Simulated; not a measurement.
in.yaml

```yaml
crystal:
  periodic: [false, false, false]
  atoms:
    - {symbol: B, position_ang: [0.000000, -0.140089, 2.053276]}
    - {symbol: Al, position_ang: [0.000000, 0.062862, -5.282917]}
    - {symbol: H, position_ang: [0.000000, 0.077226, 3.229641]}
basis:
  gaussian: {orbitals: 6-31G}
magnetization: {spin_polarized: true, initial_magnetization: 1}
correlation: {method: ccsdt_q, electrons: valence, diis_vectors: 2}
```

```sh
$ dft run in.yaml --threads 1 --pin off --events-out ev --progress --plain --max-ram 2393MiB
```

Output:

```
470 factors; integrals over basis functions are off by at most 1.1e-7 eV
mean field evaluation 1: about -7258.7084 eV, gradient 7.7e0 eV
mean field evaluation 2: about -7258.7075 eV, gradient 7.7e0 eV
mean field evaluation 4: about -7259.0241 eV, gradient 5.9e0 eV
mean field evaluation 8: about -7264.2840 eV, gradient 3.7e0 eV
mean field evaluation 16: about -7264.4310 eV, gradient 1.0e-1 eV
mean field evaluation 32: about -7264.6088 eV, gradient 3.6e-1 eV
mean field evaluation 64: about -7264.6180 eV, gradient 1.3e-3 eV
mean field evaluation 96: about -7264.4296 eV, gradient 7.8e-3 eV
mean field evaluation 128: about -7264.6140 eV, gradient 2.5e-1 eV
mean field evaluation 160: about -7264.6178 eV, gradient 6.5e-3 eV
...
cycle  10  -2.47833650 eV  change   -6.8e-5 eV  update   2.1e-5
cycle  11  -2.47837265 eV  change   -3.6e-5 eV  update   1.3e-5
cycle  12  -2.47838927 eV  change   -1.7e-5 eV  update   9.0e-6
cycle  13  -2.47839845 eV  change   -9.2e-6 eV  update   6.6e-6
cycle  14  -2.47839739 eV  change    1.1e-6 eV  update   4.1e-6
cycle  15  -2.47839243 eV  change    5.0e-6 eV  update   2.3e-6
cycle  16  -2.47838891 eV  change    3.5e-6 eV  update   1.3e-6
cycle  17  -2.47838685 eV  change    2.1e-6 eV  update   7.2e-7
cycle  18  -2.47838558 eV  change    1.3e-6 eV  update   4.8e-7
cycle  19  -2.47838493 eV  change    6.5e-7 eV  update   3.7e-7
perturbative correction -0.00115966 eV, -0.0000426169 hartree
Total energy: -7266.90995677 eV, -267.0540152228 hartree
```

Ran on 1 thread of Arm Neoverse V2, shared host: 9.5 s wall, 0.09 GiB peak host memory.
